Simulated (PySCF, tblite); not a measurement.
# C₃H₄BrFN₂, a complex of two parts: infrared bands, NMR shifts, interaction energy and spin-spin couplings, part 3 of 4

tblite 0.8.0 and PySCF 2.14.0. Atoms count from 0, parts from 1.

## 7. Counterpoise and decomposition: TPSS-D3(BJ)/def2-SVPD

The job: settings as JSON, then the geometry in Å.

```
{"job": {"kind": "inter", "xc": "TPSS", "basis": "def2-SVPD", "disp": "d3bj"}, "charge": 0, "multiplicity": 1, "parts": [{"atoms": "0-1", "charge": 0, "multiplicity": 1}, {"atoms": "2-10", "charge": 0, "multiplicity": 1}]}
Br     1.232600     0.069518     0.734953
F     -0.599410     0.145041     0.266143
C      5.536002    -0.180974     1.926843
C      4.201813     0.083651     2.253639
N      3.452017    -0.064100     1.180706
N      4.244985    -0.412422     0.179870
C      5.522394    -0.496110     0.585510
H      6.381896    -0.148183     2.580543
H      3.773949     0.367441     3.192866
H      3.851916    -0.576643    -0.735458
H      6.318072    -0.764923    -0.078869
```

With the program's defaults for keys left out, this is: TPSS-D3(BJ)/def2-SVPD interaction energy, counterpoise and uncorrected, gas phase.

What it wrote:

```text
part 1, own basis, geometry of the cluster
coarse grid: 12632 points
cycle   1  E = -2673.4178197377  dE = -9.792e-01  |g| = 5.286e-01  |ddm| = 1.531e+00
cycle   2  E = -2672.8701026417  dE =  5.477e-01  |g| = 1.665e+00  |ddm| = 1.464e+00
cycle   3  E = -2673.4671375100  dE = -5.970e-01  |g| = 1.287e-01  |ddm| = 1.190e+00
cycle   4  E = -2673.4695178958  dE = -2.380e-03  |g| = 4.531e-02  |ddm| = 1.198e-01
cycle   5  E = -2673.4698601901  dE = -3.423e-04  |g| = 5.865e-03  |ddm| = 3.463e-02
cycle   6  E = -2673.4698683457  dE = -8.156e-06  |g| = 1.626e-03  |ddm| = 6.048e-03
final grid: 24680 points
cycle   7  E = -2673.4698421813  dE =  5.877e-06  |g| = 5.506e-03  |ddm| = 5.522e-03
cycle   8  E = -2673.4697776121  dE =  6.457e-05  |g| = 1.843e-02  |ddm| = 1.675e-02
cycle   9  E = -2673.4698488213  dE = -7.121e-05  |g| = 4.816e-04  |ddm| = 1.251e-02
cycle  10  E = -2673.4698488953  dE = -7.404e-08  |g| = 2.198e-05  |ddm| = 5.257e-04
cycle  11  E = -2673.4698488954  dE = -7.594e-11  |g| = 3.419e-06  |ddm| = 2.168e-05
converged SCF energy = -2673.4698488954

part 2, own basis, geometry of the cluster
coarse grid: 35672 points
cycle   1  E = -226.0401974707  dE =  8.221e-01  |g| = 4.273e-01  |ddm| = 4.961e+00
cycle   2  E = -225.9287899758  dE =  1.114e-01  |g| = 7.772e-01  |ddm| = 2.179e+00
cycle   3  E = -226.0845255097  dE = -1.557e-01  |g| = 1.663e-01  |ddm| = 1.461e+00
cycle   4  E = -226.0910879154  dE = -6.562e-03  |g| = 4.799e-02  |ddm| = 3.191e-01
cycle   5  E = -226.0916327462  dE = -5.448e-04  |g| = 1.140e-02  |ddm| = 1.109e-01
cycle   6  E = -226.0916506048  dE = -1.786e-05  |g| = 7.623e-03  |ddm| = 2.202e-02
cycle   7  E = -226.0916630526  dE = -1.245e-05  |g| = 1.930e-03  |ddm| = 1.641e-02
cycle   8  E = -226.0916639939  dE = -9.413e-07  |g| = 3.504e-04  |ddm| = 4.317e-03
final grid: 77096 points
cycle   9  E = -226.0917219016  dE =  1.153e-07  |g| = 8.927e-04  |ddm| = 9.788e-03
cycle  10  E = -226.0917207003  dE =  1.201e-06  |g| = 2.355e-03  |ddm| = 6.249e-03
cycle  11  E = -226.0917221016  dE = -1.401e-06  |g| = 1.489e-04  |ddm| = 4.506e-03
cycle  12  E = -226.0917221070  dE = -5.405e-09  |g| = 1.767e-05  |ddm| = 2.062e-04
cycle  13  E = -226.0917221071  dE = -6.855e-11  |g| = 6.910e-06  |ddm| = 3.975e-05
converged SCF energy = -226.0917221071

part 1, own basis, relaxed alone
coarse grid: 12632 points
cycle   1  E = -2673.4315618240  dE = -9.282e-01  |g| = 4.929e-01  |ddm| = 1.562e+00
cycle   2  E = -2673.0984002870  dE =  3.332e-01  |g| = 1.377e+00  |ddm| = 1.206e+00
cycle   3  E = -2673.4699713464  dE = -3.716e-01  |g| = 1.298e-01  |ddm| = 9.662e-01
cycle   4  E = -2673.4727150606  dE = -2.744e-03  |g| = 3.352e-02  |ddm| = 1.154e-01
cycle   5  E = -2673.4729119253  dE = -1.969e-04  |g| = 4.952e-03  |ddm| = 2.955e-02
cycle   6  E = -2673.4729180579  dE = -6.133e-06  |g| = 1.170e-03  |ddm| = 5.613e-03
final grid: 24680 points
cycle   7  E = -2673.4728242638  dE =  2.393e-06  |g| = 3.631e-03  |ddm| = 3.708e-03
cycle   8  E = -2673.4728040678  dE =  2.020e-05  |g| = 1.067e-02  |ddm| = 9.890e-03
cycle   9  E = -2673.4728270449  dE = -2.298e-05  |g| = 2.739e-04  |ddm| = 7.141e-03
cycle  10  E = -2673.4728270681  dE = -2.321e-08  |g| = 1.502e-05  |ddm| = 3.057e-04
cycle  11  E = -2673.4728270681  dE = -3.593e-11  |g| = 9.060e-07  |ddm| = 1.411e-05
converged SCF energy = -2673.4728270681

part 2, own basis, relaxed alone
coarse grid: 35672 points
cycle   1  E = -226.0437971651  dE =  8.053e-01  |g| = 4.194e-01  |ddm| = 4.937e+00
cycle   2  E = -225.9376059183  dE =  1.062e-01  |g| = 7.580e-01  |ddm| = 2.016e+00
cycle   3  E = -226.0863967271  dE = -1.488e-01  |g| = 1.660e-01  |ddm| = 1.343e+00
cycle   4  E = -226.0929582431  dE = -6.562e-03  |g| = 4.674e-02  |ddm| = 3.168e-01
cycle   5  E = -226.0934585987  dE = -5.004e-04  |g| = 1.272e-02  |ddm| = 1.064e-01
cycle   6  E = -226.0934749642  dE = -1.637e-05  |g| = 9.598e-03  |ddm| = 2.626e-02
cycle   7  E = -226.0934953690  dE = -2.040e-05  |g| = 2.124e-03  |ddm| = 2.086e-02
cycle   8  E = -226.0934965579  dE = -1.189e-06  |g| = 2.952e-04  |ddm| = 4.131e-03
final grid: 77096 points
cycle   9  E = -226.0935549976  dE =  5.506e-08  |g| = 7.470e-04  |ddm| = 1.458e-02
cycle  10  E = -226.0935542080  dE =  7.896e-07  |g| = 1.912e-03  |ddm| = 5.099e-03
cycle  11  E = -226.0935551346  dE = -9.266e-07  |g| = 1.695e-04  |ddm| = 3.583e-03
cycle  12  E = -226.0935551416  dE = -7.002e-09  |g| = 1.940e-05  |ddm| = 2.335e-04
cycle  13  E = -226.0935551417  dE = -8.532e-11  |g| = 7.668e-06  |ddm| = 4.487e-05
converged SCF energy = -226.0935551417

cluster
final grid: 101776 points
cycle   1  E = -2899.5633598502  dE = -2.947e-02  |g| = 3.642e-01  |ddm| = 3.795e+00
cycle   2  E = -2899.1950794215  dE =  3.683e-01  |g| = 1.351e+00  |ddm| = 1.636e+00
cycle   3  E = -2899.5927869628  dE = -3.977e-01  |g| = 1.636e-01  |ddm| = 1.144e+00
cycle   4  E = -2899.5993958317  dE = -6.609e-03  |g| = 8.117e-02  |ddm| = 2.787e-01
cycle   5  E = -2899.6004202245  dE = -1.024e-03  |g| = 2.931e-02  |ddm| = 8.326e-02
cycle   6  E = -2899.6006240386  dE = -2.038e-04  |g| = 6.093e-03  |ddm| = 3.847e-02
cycle   7  E = -2899.6006313201  dE = -7.282e-06  |g| = 1.918e-03  |ddm| = 8.010e-03
cycle   8  E = -2899.6006320391  dE = -7.190e-07  |g| = 8.855e-04  |ddm| = 2.770e-03
cycle   9  E = -2899.6006321855  dE = -1.465e-07  |g| = 3.729e-04  |ddm| = 1.249e-03
cycle  10  E = -2899.6006322212  dE = -3.570e-08  |g| = 6.160e-05  |ddm| = 5.324e-04
cycle  11  E = -2899.6006322221  dE = -8.527e-10  |g| = 2.000e-05  |ddm| = 9.689e-05
converged SCF energy = -2899.6006322221

part 1 in the basis of the cluster
final grid: 101776 points
cycle   1  E = -2673.4711719058  dE = -1.324e-03  |g| = 2.285e-03  |ddm| = 1.467e+00
cycle   2  E = -2673.4711717789  dE =  1.269e-07  |g| = 2.290e-03  |ddm| = 9.943e-03
cycle   3  E = -2673.4711720068  dE = -2.279e-07  |g| = 2.301e-03  |ddm| = 4.077e-03
cycle   4  E = -2673.4711730061  dE = -9.993e-07  |g| = 2.746e-04  |ddm| = 1.844e-03
cycle   5  E = -2673.4711730222  dE = -1.617e-08  |g| = 9.182e-05  |ddm| = 4.349e-04
cycle   6  E = -2673.4711730243  dE = -2.025e-09  |g| = 9.617e-06  |ddm| = 1.262e-04
cycle   7  E = -2673.4711730243  dE = -5.912e-12  |g| = 1.262e-06  |ddm| = 1.261e-05
converged SCF energy = -2673.4711730243

part 2 in the basis of the cluster
final grid: 101776 points
cycle   1  E = -226.0932475546  dE = -1.527e-03  |g| = 3.556e-03  |ddm| = 2.560e+00
cycle   2  E = -226.0932424875  dE =  5.067e-06  |g| = 6.063e-03  |ddm| = 2.081e-02
cycle   3  E = -226.0932500971  dE = -7.610e-06  |g| = 1.766e-03  |ddm| = 7.542e-03
cycle   4  E = -226.0932508246  dE = -7.275e-07  |g| = 5.098e-04  |ddm| = 3.044e-03
cycle   5  E = -226.0932508805  dE = -5.589e-08  |g| = 1.698e-04  |ddm| = 7.015e-04
cycle   6  E = -226.0932508849  dE = -4.439e-09  |g| = 8.815e-05  |ddm| = 2.650e-04
cycle   7  E = -226.0932508868  dE = -1.907e-09  |g| = 1.704e-05  |ddm| = 1.381e-04
cycle   8  E = -226.0932508869  dE = -8.276e-11  |g| = 3.943e-06  |ddm| = 3.043e-05
converged SCF energy = -226.0932508869

Interaction energy (kcal/mol)
  counterpoise      -24.812
  uncorrected       -26.604
  dispersion part    -2.091
  deformation         3.017
  binding           -21.795

Decomposition of the uncorrected value (kcal/mol)
  electrostatic     -44.993
  Pauli              62.360
  orbital           -41.880
  dispersion         -2.091

Charge of each part in the cluster: -0.183 0.183
```

Wall time 1.9 min (1 thread of Intel Xeon at 2.70GHz, shared host); peak memory 0.63 GiB.

In short: -24.81 kcal/mol with counterpoise, basis-set superposition error 1.79.

## 8. Shielding tensors: PBE/6-31G

The job, as its differences from that of step 7:

```diff
@@ -1,2 +1,2 @@
-{"job": {"kind": "inter", "xc": "TPSS", "basis": "def2-SVPD", "disp": "d3bj"}, "charge": 0, "multiplicity": 1, "parts": [{"atoms": "0-1", "charge": 0, "multiplicity": 1}, {"atoms": "2-10", "charge": 0, "multiplicity": 1}]}
+{"job": {"kind": "nmr", "xc": "PBE", "basis": "6-31G", "pop": true}, "charge": 0, "multiplicity": 1, "parts": [{"atoms": "0-1", "charge": 0, "multiplicity": 1}, {"atoms": "2-10", "charge": 0, "multiplicity": 1}]}
 Br     1.232600     0.069518     0.734953
```

Level: GIAO PBE/6-31G NMR shielding, non-relativistic, gas phase.

What it wrote:

```text
coarse grid: 48304 points
cycle   1  E = -2898.7867482355  dE =  1.008e-01  |g| = 8.364e-01  |ddm| = 3.670e+00
cycle   2  E = -2887.6102774224  dE =  1.118e+01  |g| = 4.217e+00  |ddm| = 1.112e+01
cycle   3  E = -2898.7767584234  dE = -1.117e+01  |g| = 7.064e-01  |ddm| = 1.103e+01
cycle   4  E = -2898.9168520165  dE = -1.401e-01  |g| = 2.941e-01  |ddm| = 1.187e+00
cycle   5  E = -2898.9205574624  dE = -3.705e-03  |g| = 2.995e-01  |ddm| = 5.697e-01
cycle   6  E = -2898.9400901600  dE = -1.953e-02  |g| = 6.081e-02  |ddm| = 3.113e-01
cycle   7  E = -2898.9407989396  dE = -7.088e-04  |g| = 2.732e-02  |ddm| = 9.863e-02
cycle   8  E = -2898.9409646655  dE = -1.657e-04  |g| = 1.184e-02  |ddm| = 3.932e-02
cycle   9  E = -2898.9409968369  dE = -3.217e-05  |g| = 1.864e-03  |ddm| = 1.378e-02
cycle  10  E = -2898.9409974917  dE = -6.548e-07  |g| = 1.117e-03  |ddm| = 2.955e-03
final grid: 101776 points
cycle  11  E = -2898.9410052404  dE =  8.484e-07  |g| = 2.178e-03  |ddm| = 3.317e-03
cycle  12  E = -2898.9410003592  dE =  4.881e-06  |g| = 4.968e-03  |ddm| = 6.450e-03
cycle  13  E = -2898.9410059934  dE = -5.634e-06  |g| = 1.341e-03  |ddm| = 5.199e-03
cycle  14  E = -2898.9410064245  dE = -4.311e-07  |g| = 1.341e-04  |ddm| = 1.444e-03
cycle  15  E = -2898.9410064287  dE = -4.230e-09  |g| = 3.609e-05  |ddm| = 1.732e-04
cycle  16  E = -2898.9410064290  dE = -2.847e-10  |g| = 8.026e-06  |ddm| = 4.711e-05
converged SCF energy = -2898.9410064290

GIAO shielding tensors (ppm)
atom      isotropic    diamagn.    paramagn.     s11        s22        s33       span
  0 Br     991.051    3120.415   -2129.364    -82.348    -15.894   3071.395   3153.743
  1 F      365.514     474.214    -108.700    290.489    317.413    488.639    198.149
  2 C       93.273     267.567    -174.295     33.846     76.061    169.911    136.064
  3 C       72.255     263.012    -190.758      5.931     61.693    149.139    143.208
  4 N        4.827     321.208    -316.382   -140.194     -8.085    162.759    302.953
  5 N       78.705     325.907    -247.203     -8.030    104.310    139.834    147.865
  6 C       80.260     260.775    -180.515     17.236     67.828    155.715    138.479
  7 H       26.517      24.699       1.818     24.285     26.712     28.553      4.267
  8 H       25.768      32.755      -6.987     23.021     26.107     28.176      5.154
  9 H       24.260      31.784      -7.524     18.834     26.121     27.826      8.992
 10 H       25.892      25.030       0.862     23.769     25.728     28.178      4.409

== part 1 alone, relaxed ==
coarse grid: 12632 points
cycle   1  E = -2672.9944585018  dE = -8.827e-01  |g| = 5.218e-01  |ddm| = 1.693e+00
cycle   2  E = -2672.6546045308  dE =  3.399e-01  |g| = 1.332e+00  |ddm| = 1.517e+00
cycle   3  E = -2673.0466783662  dE = -3.921e-01  |g| = 9.752e-02  |ddm| = 1.217e+00
cycle   4  E = -2673.0481082078  dE = -1.430e-03  |g| = 1.989e-02  |ddm| = 1.099e-01
cycle   5  E = -2673.0481532299  dE = -4.502e-05  |g| = 2.205e-03  |ddm| = 1.702e-02
cycle   6  E = -2673.0481546515  dE = -1.422e-06  |g| = 1.137e-04  |ddm| = 2.784e-03
final grid: 24680 points
cycle   7  E = -2673.0480378442  dE = -2.746e-09  |g| = 1.097e-04  |ddm| = 3.199e-04
cycle   8  E = -2673.0480378287  dE =  1.548e-08  |g| = 2.947e-04  |ddm| = 3.727e-04
cycle   9  E = -2673.0480378475  dE = -1.872e-08  |g| = 1.780e-05  |ddm| = 2.470e-04
cycle  10  E = -2673.0480378475  dE = -9.049e-11  |g| = 2.081e-06  |ddm| = 2.731e-05
converged SCF energy = -2673.0480378475

GIAO shielding tensors (ppm)
atom      isotropic    diamagn.    paramagn.     s11        s22        s33       span
  0 Br    -666.177    3117.515   -3783.692  -2563.779  -2563.778   3129.026   5692.804
  1 F      702.584     469.217     233.367    495.547    806.102    806.102    310.555

== part 2 alone, relaxed ==
coarse grid: 7864 points
cycle   1  E = -225.8584143169  dE =  9.318e-01  |g| = 4.284e-01  |ddm| = 3.251e+00
cycle   2  E = -225.7489383883  dE =  1.095e-01  |g| = 7.640e-01  |ddm| = 1.626e+00
cycle   3  E = -225.9034687146  dE = -1.545e-01  |g| = 1.919e-01  |ddm| = 1.095e+00
cycle   4  E = -225.9128301645  dE = -9.361e-03  |g| = 2.951e-02  |ddm| = 2.251e-01
cycle   5  E = -225.9129693330  dE = -1.392e-04  |g| = 1.976e-02  |ddm| = 5.135e-02
cycle   6  E = -225.9130578464  dE = -8.851e-05  |g| = 4.980e-03  |ddm| = 2.082e-02
cycle   7  E = -225.9130621834  dE = -4.337e-06  |g| = 2.823e-03  |ddm| = 9.199e-03
final grid: 77096 points
cycle   8  E = -225.8572975209  dE = -1.215e-05  |g| = 1.043e-02  |ddm| = 2.607e-02
cycle   9  E = -225.8572561994  dE =  4.132e-05  |g| = 1.614e-02  |ddm| = 3.104e-02
cycle  10  E = -225.8573219915  dE = -6.579e-05  |g| = 4.706e-03  |ddm| = 2.180e-02
cycle  11  E = -225.8573276398  dE = -5.648e-06  |g| = 6.053e-04  |ddm| = 5.664e-03
cycle  12  E = -225.8573277303  dE = -9.044e-08  |g| = 9.796e-05  |ddm| = 5.790e-04
cycle  13  E = -225.8573277311  dE = -8.588e-10  |g| = 8.088e-05  |ddm| = 1.740e-04
cycle  14  E = -225.8573277328  dE = -1.704e-09  |g| = 3.700e-06  |ddm| = 9.195e-05
cycle  15  E = -225.8573277329  dE = -4.320e-12  |g| = 1.154e-06  |ddm| = 8.911e-06
converged SCF energy = -225.8573277329

GIAO shielding tensors (ppm)
atom      isotropic    diamagn.    paramagn.     s11        s22        s33       span
  0 C       95.552     256.848    -161.296     32.225     82.857    171.574    139.349
  1 C       69.565     256.483    -186.917     -4.391     67.549    145.538    149.929
  2 N      -36.277     322.770    -359.047   -271.233    -33.538    195.939    467.171
  3 N       75.937     332.760    -256.823    -19.599    104.413    142.998    162.598
  4 C       80.947     256.331    -175.384     16.788     70.633    155.420    138.632
  5 H       26.619      29.500      -2.882     25.021     26.957     27.878      2.857
  6 H       25.679      29.615      -3.936     24.082     25.725     27.231      3.149
  7 H       24.239      32.081      -7.842     19.976     23.931     28.810      8.835
  8 H       25.894      29.752      -3.858     24.494     25.762     27.427      2.933
```

It took 38 s on 1 thread of Intel Xeon at 2.70GHz, shared host; peak memory 0.56 GiB.

In short: σ C3 72.3, C6 80.3, C2 93.3, Br0 991, H9 24.26, H8 25.77 ppm.

## 9. Counterpoise and decomposition: minimum 2 of the search, PBE0-D3(BJ)/def2-SVPD

The job: settings as JSON, then the geometry in Å.

```
{"job": {"kind": "inter", "xc": "PBE0", "basis": "def2-SVPD", "disp": "d3bj"}, "charge": 0, "multiplicity": 1, "parts": [{"atoms": "0-1", "charge": 0, "multiplicity": 1}, {"atoms": "2-10", "charge": 0, "multiplicity": 1}]}
Br     0.770354     0.189396    -0.069412
F     -1.001897    -0.150492     0.054258
C      4.246872     0.608457    -0.325826
C      5.157540     1.535582    -0.854306
N      6.383555     1.057882    -0.814872
N      6.286306    -0.153261    -0.276751
C      5.015361    -0.472779     0.036153
H      3.180365     0.718166    -0.225344
H      4.966907     2.510757    -1.253333
H      7.116665    -0.709371    -0.146015
H      4.750585    -1.412167     0.476562
```

With the program's defaults for keys left out, this is: PBE0-D3(BJ)/def2-SVPD interaction energy, counterpoise and uncorrected, gas phase.

What it wrote:

```text
part 1, own basis, geometry of the cluster
coarse grid: 12632 points
cycle   1  E = -2673.1248485002  dE = -9.888e-01  |g| = 4.079e-01  |ddm| = 1.547e+00
cycle   2  E = -2673.0289520792  dE =  9.590e-02  |g| = 8.279e-01  |ddm| = 8.132e-01
cycle   3  E = -2673.1549171175  dE = -1.260e-01  |g| = 7.067e-02  |ddm| = 5.544e-01
cycle   4  E = -2673.1557108026  dE = -7.937e-04  |g| = 1.659e-02  |ddm| = 6.324e-02
cycle   5  E = -2673.1557519951  dE = -4.119e-05  |g| = 1.826e-03  |ddm| = 1.229e-02
cycle   6  E = -2673.1557524579  dE = -4.628e-07  |g| = 2.381e-04  |ddm| = 1.297e-03
final grid: 24680 points
cycle   7  E = -2673.1557110867  dE =  3.468e-08  |g| = 5.400e-04  |ddm| = 6.015e-04
cycle   8  E = -2673.1557109035  dE =  1.831e-07  |g| = 1.133e-03  |ddm| = 1.090e-03
cycle   9  E = -2673.1557111433  dE = -2.398e-07  |g| = 1.634e-05  |ddm| = 7.096e-04
cycle  10  E = -2673.1557111434  dE = -6.412e-11  |g| = 3.459e-06  |ddm| = 2.155e-05
converged SCF energy = -2673.1557111434

part 2, own basis, geometry of the cluster
coarse grid: 7864 points
cycle   1  E = -225.7323007743  dE =  9.903e-01  |g| = 3.548e-01  |ddm| = 4.843e+00
cycle   2  E = -225.7002009295  dE =  3.210e-02  |g| = 5.217e-01  |ddm| = 1.353e+00
cycle   3  E = -225.7656593677  dE = -6.546e-02  |g| = 7.919e-02  |ddm| = 7.769e-01
cycle   4  E = -225.7669310267  dE = -1.272e-03  |g| = 3.141e-02  |ddm| = 1.493e-01
cycle   5  E = -225.7671652623  dE = -2.342e-04  |g| = 5.681e-03  |ddm| = 6.546e-02
cycle   6  E = -225.7671697414  dE = -4.479e-06  |g| = 3.450e-03  |ddm| = 1.136e-02
cycle   7  E = -225.7671723072  dE = -2.566e-06  |g| = 7.345e-04  |ddm| = 6.939e-03
final grid: 77096 points
cycle   8  E = -225.7923734646  dE = -1.978e-05  |g| = 5.575e-03  |ddm| = 5.895e-02
cycle   9  E = -225.7923713127  dE =  2.152e-06  |g| = 6.526e-03  |ddm| = 2.090e-02
cycle  10  E = -225.7923813027  dE = -9.990e-06  |g| = 9.909e-04  |ddm| = 1.052e-02
cycle  11  E = -225.7923815244  dE = -2.217e-07  |g| = 2.676e-04  |ddm| = 1.578e-03
cycle  12  E = -225.7923815403  dE = -1.589e-08  |g| = 5.562e-05  |ddm| = 5.797e-04
cycle  13  E = -225.7923815407  dE = -4.444e-10  |g| = 3.506e-05  |ddm| = 1.607e-04
cycle  14  E = -225.7923815410  dE = -2.662e-10  |g| = 8.813e-06  |ddm| = 6.293e-05
converged SCF energy = -225.7923815410

part 1, own basis, relaxed alone: E = -2673.1559392287 (as before)

part 2, own basis, relaxed alone: E = -225.7924000410 (as before)

cluster
final grid: 101776 points
cycle   1  E = -2898.9477114937  dE = -4.690e-03  |g| = 3.194e-02  |ddm| = 2.207e+00
cycle   2  E = -2898.9473325336  dE =  3.790e-04  |g| = 5.561e-02  |ddm| = 1.668e-01
cycle   3  E = -2898.9480475623  dE = -7.150e-04  |g| = 9.155e-03  |ddm| = 7.529e-02
cycle   4  E = -2898.9480641386  dE = -1.658e-05  |g| = 2.034e-03  |ddm| = 1.618e-02
cycle   5  E = -2898.9480650510  dE = -9.124e-07  |g| = 6.272e-04  |ddm| = 6.059e-03
cycle   6  E = -2898.9480651468  dE = -9.576e-08  |g| = 2.750e-04  |ddm| = 1.505e-03
cycle   7  E = -2898.9480651630  dE = -1.628e-08  |g| = 9.338e-05  |ddm| = 5.339e-04
cycle   8  E = -2898.9480651650  dE = -1.917e-09  |g| = 2.308e-05  |ddm| = 1.682e-04
cycle   9  E = -2898.9480651651  dE = -1.151e-10  |g| = 9.368e-06  |ddm| = 4.974e-05
converged SCF energy = -2898.9480651651

part 1 in the basis of the cluster
final grid: 101776 points
cycle   1  E = -2673.1565143645  dE = -8.036e-04  |g| = 1.505e-03  |ddm| = 1.389e+00
cycle   2  E = -2673.1565149112  dE = -5.467e-07  |g| = 5.051e-04  |ddm| = 4.609e-02
cycle   3  E = -2673.1565149436  dE = -3.246e-08  |g| = 1.161e-04  |ddm| = 2.407e-03
cycle   4  E = -2673.1565149461  dE = -2.452e-09  |g| = 4.735e-05  |ddm| = 5.130e-04
cycle   5  E = -2673.1565149466  dE = -4.552e-10  |g| = 2.730e-05  |ddm| = 9.270e-05
converged SCF energy = -2673.1565149466

part 2 in the basis of the cluster
final grid: 101776 points
cycle   1  E = -225.7927144735  dE = -3.338e-04  |g| = 1.087e-03  |ddm| = 1.398e+00
cycle   2  E = -225.7927154326  dE = -9.591e-07  |g| = 2.128e-04  |ddm| = 5.595e-02
cycle   3  E = -225.7927154334  dE = -8.073e-10  |g| = 2.583e-04  |ddm| = 2.798e-03
cycle   4  E = -225.7927154490  dE = -1.562e-08  |g| = 5.991e-05  |ddm| = 4.783e-04
cycle   5  E = -225.7927154499  dE = -8.726e-10  |g| = 9.369e-06  |ddm| = 1.033e-04
converged SCF energy = -225.7927154499

Interaction energy (kcal/mol)
  counterpoise       -0.174
  uncorrected        -0.889
  dispersion part    -0.906
  deformation         0.153
  binding            -0.021

Decomposition of the uncorrected value (kcal/mol)
  electrostatic       0.895
  Pauli               2.286
  orbital            -3.165
  dispersion         -0.906

Charge of each part in the cluster: -0.018 0.018
```

Wall time 57 s (1 thread of Intel Xeon at 2.70GHz, shared host); peak memory 0.6 GiB.

Counterpoise interaction energy: -0.17 kcal/mol.

## 10. Run by run: NMR shifts

Shifts (ppm) of some atoms, chosen among heavy atoms and hydrogens apart, with basis size and wall time:

| run | C3 | C6 | H9 | H8 | F1 | N4 | N5 | functions | time |
| --- | --- | --- | --- | --- | --- | --- | --- | --- | --- |
| PBE0/pcSseg-1 | 142.1 | 132.8 | 9.67 | 7.77 | -260.1 | 297.8 | 218.6 | 163 | 44 s |
| PBE/6-31G | 124.9 | 116.9 | 8.68 | 7.17 | -230.7 | 255.3 | 181.5 | 89 | 38 s |

## 11. Comparing the runs

Energies in kcal/mol, with wall time:

```
                                           run  counterpoise  BSSE  electrostatic  Pauli  orbital  dispersion     time
                         PBE0-D3(BJ)/def2-SVPD        -23.54  1.84         -44.54  59.86   -39.22       -1.50     68 s
                         TPSS-D3(BJ)/def2-SVPD        -24.81  1.79         -44.99  62.36   -41.88       -2.09  1.9 min
minimum 2 of the search, PBE0-D3(BJ)/def2-SVPD         -0.17  0.71           0.90   2.29    -3.16       -0.91     57 s
```

(Continued in part 4 of 4.)
